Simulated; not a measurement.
We consider 1T (CdI2-type) ZrSe2, described by PBE-D3(BJ) (PAW).

Rigid layers of the crystal as relaxed at this level are moved apart or together:

```json
[
 {"run": "1", "k mesh": "12×12×6", "layer repeat (Å)": "5.84", "energy against free layers (meV/Å²)": "-27.48", "gap on the mesh (eV)": "not resolved"},
 {"run": "2", "k mesh": "12×12×6", "layer repeat (Å)": "5.99", "energy against free layers (meV/Å²)": "-28.68", "gap on the mesh (eV)": "not resolved"},
 {"run": "3", "k mesh": "12×12×6", "layer repeat (Å)": "6.14", "energy against free layers (meV/Å²)": "-28.47", "gap on the mesh (eV)": "0.134"},
 {"run": "4", "k mesh": "12×12×6", "layer repeat (Å)": "6.1999", "energy against free layers (meV/Å²)": "-28.11", "gap on the mesh (eV)": "0.141"},
 {"run": "5", "k mesh": "12×12×6", "layer repeat (Å)": "6.34", "energy against free layers (meV/Å²)": "-26.88", "gap on the mesh (eV)": "0.158"},
 {"run": "6", "k mesh": "12×12×6", "layer repeat (Å)": "6.3999", "energy against free layers (meV/Å²)": "-26.22", "gap on the mesh (eV)": "0.166"},
 {"run": "7", "k mesh": "12×12×6", "layer repeat (Å)": "6.64", "energy against free layers (meV/Å²)": "-23.25", "gap on the mesh (eV)": "0.195"},
 {"run": "8", "k mesh": "12×12×6", "layer repeat (Å)": "6.7999", "energy against free layers (meV/Å²)": "-21.17", "gap on the mesh (eV)": "0.214"},
 {"run": "9", "k mesh": "12×12×6", "layer repeat (Å)": "7.14", "energy against free layers (meV/Å²)": "-17.01", "gap on the mesh (eV)": "0.247"},
 {"run": "10", "k mesh": "12×12×4", "layer repeat (Å)": "7.3999", "energy against free layers (meV/Å²)": "-14.25", "gap on the mesh (eV)": "0.267"},
 {"run": "11", "k mesh": "12×12×4", "layer repeat (Å)": "8.14", "energy against free layers (meV/Å²)": "-8.56", "gap on the mesh (eV)": "0.300"},
 {"run": "12", "k mesh": "12×12×4", "layer repeat (Å)": "9.3999", "energy against free layers (meV/Å²)": "-3.85", "gap on the mesh (eV)": "0.319"},
 {"run": "13", "k mesh": "12×12×4", "layer repeat (Å)": "10.14", "energy against free layers (meV/Å²)": "-2.56", "gap on the mesh (eV)": "0.322"}
]
```

The lowest energy of these points lies at a layer repeat of 5.99 Å.

The runs use Fermi–Dirac smearing of 0.05 eV, which is not small beside the gaps at short repeats. Where the gap is not resolved, these runs do not show whether the crystal is a metal. Spin–orbit coupling is not included.

The program is an electronic-structure code.
